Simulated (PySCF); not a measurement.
Species: difluorocyanomethyl, C2F2N (doublet state).
SMILES with atom numbers: `[N:1]#[C:2][C:3]([F:4])[F:5]`

Geometry (PBE0-D3(BJ)/def2-SVP, Å), atoms numbered from 1 in this order:
```
atom  x, y, z in Å
N1     2.052   -0.020    0.002
C2     0.879   -0.008   -0.003
C3    -0.499    0.006   -0.008
F4    -1.196    1.107   -0.016
F5    -1.219   -1.079   -0.010
```

Computed, not measured: UKS B3LYP, IGLO-III on C F N, non-relativistic, mean-field spin-orbit, GIAO in PySCF 2.14.0. Isolated species at its PBE0-D3(BJ)/def2-SVP geometry, gas phase. Stability of the SCF solution: not tested.

**Question.** Predict the first-order ENDOR lines of N1 and F4/F5 under fast tumbling at B = 1206.4 mT (Q band).

**Answer.** For S = 1/2 in fast tumbling each set of equivalent nuclei gives two lines, ν± = |νn ± a/2| to first order, with νn = g_N μN B/h and μN/h = 7.62259 MHz/T.

```json
{"nuclei": "N1", "isotope": "14N", "g_N": "0.4038", "νn (MHz)": "3.71", "a_iso (MHz)": "9.94", "lower line (MHz)": "1.26", "upper line (MHz)": "8.68"}
{"nuclei": "F4/F5", "isotope": "19F", "g_N": "5.2577", "νn (MHz)": "48.35", "a_iso (MHz)": "112.49", "lower line (MHz)": "7.90", "upper line (MHz)": "104.60"}
```

**Question.** Which pairs are centred on the nuclear Larmor frequency, and which on half the coupling?

**Answer.** No pair is centred on νn. Centred on |a|/2 and split by 2νn: N1 and F4/F5.

**Question.** At what field would the lower line of N1 fall to zero frequency?

**Answer.** Where νn = |a|/2, that is B = 4.97 MHz/(0.4038 × 7.62259 MHz/T) = 1620 mT, as far as first order holds there.

Timing: the PySCF run behind this (5 atoms in its input) needed 9.4 s of wall time on one thread (processor not recorded).
